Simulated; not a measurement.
Reaction: C2H4O2 (SMILES COC=O) + H+ → C2H5O2+ (SMILES C[OH+]C=O) (another site lies 23 kcal/mol lower at wB97M-V/def2-TZVPD)
Each species at its own B3LYP-D3(BJ)/def2-TZVP minimum, one conformer.

Property: proton affinity (enthalpy at 298 K, B3LYP-D3(BJ) rigid-rotor harmonic-oscillator terms), positive where energy is released, in kcal/mol. Radicals and triplets start from unrestricted determinants; spin-orbit coupling is neglected. CBS(X,Y): correlation extrapolated as X^-3, Hartree-Fock from the larger set. A bracket is a step between two methods taken in the basis named. Functionals run without relativity, which enters their misses. 'core' is core correlation in cc-pwCVTZ, 'X2C' scalar relativity in cc-pVTZ-DK, both at CCSD(T).

CCSD(T)/CBS(cc-pVTZ,cc-pVQZ) + [CCSDT(Q) - CCSD(T)]/cc-pVDZ + core + X2C gives 167.0 kcal/mol.

Question: How far off this value is PBE/def2-TZVPD, in which direction, and which of these levels come nearer: r2SCAN/def2-TZVPD, B3LYP/def2-TZVPD, PBE0/def2-TZVPD, wB97M-V/def2-TZVPD, CCSD(T)/CBS(cc-pVTZ,cc-pVQZ) + core + X2C?

Answer: PBE gives 165.3 kcal/mol, 1.7 kcal/mol below it. Differences of the others: r2SCAN/def2-TZVPD -1.1; B3LYP/def2-TZVPD -0.5; PBE0/def2-TZVPD -1.7; wB97M-V/def2-TZVPD -3.0; CCSD(T)/CBS(cc-pVTZ,cc-pVQZ) + core + X2C -0.1 kcal/mol. Nearer than PBE: r2SCAN/def2-TZVPD, B3LYP/def2-TZVPD, CCSD(T)/CBS(cc-pVTZ,cc-pVQZ) + core + X2C.
